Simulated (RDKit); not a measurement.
**One shape, several levels: C4H4O (SMILES C#CCC=O)**

Aim: a comparison of 3 runs (MMFF94, UFF, extended Hückel) of C4H4O. The job is set up through a Python script.

The results are computed with RDKit 2026.09.1.

## Step 1: The structure to begin with

C4H4O: 9 atoms, total charge 0, spin state singlet. SMILES: `C#CCC=O`. Geometry: relaxed at GFN2-xTB. This is one conformer, not always the lowest.

Bond lengths: C1–C2 1.196 Å, C2–C3 1.447 Å, C3–C4 1.509 Å, C4–O5 1.196 Å, C1–H6 1.049 Å, C3–H7 1.093 Å, C3–H8 1.096 Å, C4–H9 1.107 Å. Some angles: C1–C2–C3 178.3°, C2–C3–C4 111.3°, C3–C4–O5 124.8°, C2–C1–H6 178.6°, C2–C3–H7 110.8°, C2–C3–H8 109.0°, C4–C3–H7 110.0°, C4–C3–H8 107.1°, C3–C4–H9 113.4°, O5–C4–H9 121.8°.

## Step 2: The energy at MMFF94 (run 1)

Contents of mol.xyz:

```xyz
9

C     -2.127190     0.091910    -0.140690
C     -0.988160    -0.204760     0.072680
C      0.402570    -0.533420     0.303050
C      1.316070     0.529510    -0.256000
O      2.343790     0.313780    -0.829360
H     -3.132960     0.328320    -0.320530
H      0.648840    -1.504870    -0.133130
H      0.584720    -0.580640     1.383130
H      0.952310     1.560160    -0.079160
```

Contents of run.py:

```python
# MMFF94 energy with RDKit
import json
import numpy as np
from rdkit import Chem
from rdkit.Chem import AllChem
from rdkit.Chem import rdDetermineBonds

m = Chem.MolFromXYZFile("mol.xyz")
rdDetermineBonds.DetermineBonds(m, charge=0)
print("perceived SMILES:", Chem.MolToSmiles(Chem.RemoveHs(m)))
symbols = [a.GetSymbol() for a in m.GetAtoms()]
start = m.GetConformer().GetPositions().copy()

props = AllChem.MMFFGetMoleculeProperties(m, mmffVariant="MMFF94")
ff = AllChem.MMFFGetMoleculeForceField(m, props)
e = ff.CalcEnergy()
g = np.array(ff.CalcGrad()).reshape(-1, 3)
print(f"MMFF94 energy {e:.5f} kcal/mol, gradient norm {np.linalg.norm(g):.4f} kcal/mol/angstrom")
print("atom  type  charge   gradient")
for i, a in enumerate(symbols):
    print(f"{a:<2}{i + 1:<3} {props.GetMMFFAtomType(i):4d} {props.GetMMFFPartialCharge(i):8.4f}  " + " ".join(f"{c:9.4f}" for c in g[i]))
names = ["Bond", "Angle", "StretchBend", "Oop", "Torsion", "VdW", "Ele"]
terms = []
for name in names:
    for other in names:
        getattr(props, f"SetMMFF{other}Term")(other == name)
    terms.append(AllChem.MMFFGetMoleculeForceField(m, props).CalcEnergy())
    print(f"{name:<12} {terms[-1]:11.5f} kcal/mol")
json.dump(dict(symbols=symbols, start=start.tolist(), energy=e, gradient=g.tolist(), charges_other=[props.GetMMFFPartialCharge(i) for i in range(len(symbols))], atom_types=[str(props.GetMMFFAtomType(i)) for i in range(len(symbols))], energy_term_names=names, energy_terms=terms), open("results.json", "w"))
```

Command:

```
$ python run.py
```

Log:

```text
perceived SMILES: C#CCC=O
MMFF94 energy 15.05420 kcal/mol, gradient norm 90.0106 kcal/mol/angstrom
atom  type  charge   gradient
C 1      4  -0.1770    -3.2567    3.4396   -2.4183
C 2      4  -0.2000     3.5393   -3.2171    4.5691
C 3      1   0.2610   -13.0126    3.8900   -9.0199
C 4      3   0.4490    59.4966  -11.0658  -21.1885
O 5      7  -0.5700   -51.2559   11.0979   24.9095
H 6      5   0.1770    14.3983   -4.1211    2.9477
H 7      5   0.0000    -2.3316   -0.1824    0.7386
H 8      5   0.0000    -1.7150    1.0797    1.0582
H 9      5   0.0600    -5.8624   -0.9207   -1.5964
Bond             0.91500 kcal/mol
Angle            0.53965 kcal/mol
StretchBend      0.03417 kcal/mol
Oop              0.00195 kcal/mol
Torsion          1.03825 kcal/mol
VdW              1.22967 kcal/mol
Ele             11.29551 kcal/mol
```

It took 0.4 s on 1 thread of Intel Xeon Platinum 8259CL at 2.50GHz (Skylake/Cascade Lake), shared host.

## Step 3: A single-point energy at UFF (run 2)

mol.xyz is that of step 2.

Contents of ff.py:

```python
# UFF energy with RDKit
import json
import numpy as np
from rdkit import Chem
from rdkit.Chem import AllChem
from rdkit.Chem import rdDetermineBonds

mol = Chem.MolFromXYZFile("mol.xyz")
rdDetermineBonds.DetermineBonds(mol, charge=0)
print("perceived SMILES:", Chem.MolToSmiles(Chem.RemoveHs(mol)))
symbols = [a.GetSymbol() for a in mol.GetAtoms()]
start = mol.GetConformer().GetPositions().copy()

ff = AllChem.UFFGetMoleculeForceField(mol)
e = ff.CalcEnergy()
g = np.array(ff.CalcGrad()).reshape(-1, 3)
print(f"UFF energy {e:.5f} kcal/mol, gradient norm {np.linalg.norm(g):.4f} kcal/mol/angstrom")
json.dump(dict(symbols=symbols, start=start.tolist(), energy=e, gradient=g.tolist()), open("results.json", "w"))
```

Command:

```
$ python ff.py
```

Log:

```text
perceived SMILES: C#CCC=O
UFF energy 4.59525 kcal/mol, gradient norm 110.5987 kcal/mol/angstrom
```

It took 0.26 s on 1 thread of Intel Xeon Platinum 8259CL at 2.50GHz (Skylake/Cascade Lake), shared host.

## Step 4: The charge distribution at extended Hückel (run 3)

mol.xyz is that of step 3.

Contents of job.py:

```python
# eht eht with RDKit
import json
import numpy as np
from rdkit import Chem
from rdkit.Chem import AllChem
from rdkit.Chem import rdDetermineBonds
from rdkit.Chem import rdEHTTools

mol = Chem.MolFromXYZFile("mol.xyz")
symbols = [a.GetSymbol() for a in mol.GetAtoms()]
start = mol.GetConformer().GetPositions().copy()

ok, res = rdEHTTools.RunMol(mol, keepOverlapAndHamiltonianMatrices=True)
if not ok:
    raise RuntimeError("the extended Hueckel run failed")
eps = np.array(res.GetOrbitalEnergies())
nel = res.numElectrons
homo = (nel + 1) // 2 - 1
print(f"{res.numOrbitals} orbitals, {nel} valence electrons, sum of one-electron energies {res.totalEnergy:.4f} eV")
for i in range(max(0, homo - 8), min(len(eps), homo + 6)):
    print(f"{i + 1:4d} {eps[i]:10.4f} eV", "(HOMO)" if i == homo else "(LUMO)" if i == homo + 1 else "")
q = np.array(res.GetAtomicCharges())
print("Mulliken charges:", " ".join(f"{a}{i + 1}={c:+.3f}" for i, (a, c) in enumerate(zip(symbols, q))))
op = res.GetReducedOverlapPopulationMatrix()
pairs = [(k, i, op[i * (i + 1) // 2 + k]) for i in range(len(symbols)) for k in range(i) if abs(op[i * (i + 1) // 2 + k]) > 0.1]
print("reduced overlap populations above 0.1")
for k, i, p in pairs:
    print(f"  {symbols[k]}{k + 1}-{symbols[i]}{i + 1} {p:7.3f}")
json.dump(dict(symbols=symbols, start=start.tolist(), energy=res.totalEnergy * 23.060548, homo=eps[homo], lumo=eps[homo + 1] if homo + 1 < len(eps) else None, orbital_energies=eps.round(4).tolist(), charges_mulliken=q.tolist(), bond_orders=[[k + 1, i + 1, round(p, 4)] for k, i, p in pairs], nel=nel), open("results.json", "w"))
```

Command:

```
$ python job.py
```

Log:

```text
24 orbitals, 26 valence electrons, sum of one-electron energies -485.5235 eV
   5   -18.3152 eV
   6   -16.0837 eV
   7   -15.7083 eV
   8   -15.3677 eV
   9   -15.1273 eV
  10   -14.5468 eV
  11   -13.7379 eV
  12   -13.2770 eV
  13   -12.8994 eV (HOMO)
  14    -9.2174 eV (LUMO)
  15    -6.7405 eV
  16    -6.5681 eV
  17     4.8507 eV
  18     6.0993 eV
Mulliken charges: C1=-0.306 C2=+0.073 C3=+0.049 C4=+0.966 O5=-1.011 H6=+0.118 H7=+0.038 H8=+0.067 H9=+0.007
reduced overlap populations above 0.1
  C1-C2   1.923
  C2-C3   0.844
  C3-C4   0.794
  C4-O5   0.985
  C1-H6   0.797
  C3-H7   0.772
  C3-H8   0.747
  C4-H9   0.782
```

It took 0.28 s on 1 thread of Intel Xeon Platinum 8259CL at 2.50GHz (Skylake/Cascade Lake), shared host.

Atomic charges (e):

```csv
atom,Mulliken
C1,-0.306
C2,+0.073
C3,+0.049
C4,+0.966
O5,-1.011
H6,+0.118
H7,+0.038
H8,+0.067
H9,+0.007
```

## Step 5: The series

```csv
run,level,task,energy (Eh),largest force (eV/Å),wall time
1,MMFF94,energy,0.023990,2.780,0.4 s
2,UFF,energy,0.007323,3.901,0.26 s
3,extended Hückel,properties,-17.842661,–,0.28 s
```

## Step 6: Results

| quantity | value |
| --- | --- |
| run 3: sum of orbital energies | -17.84266 Eh |
| run 3: HOMO energy | -12.90 eV |
| run 3: LUMO energy | -9.22 eV |
| run 3: HOMO–LUMO gap | 3.68 eV |

Force-field and semi-empirical energies have zeros of their own, so their totals don't compare. All runs together took 0.94 s, the longest 0.4 s.
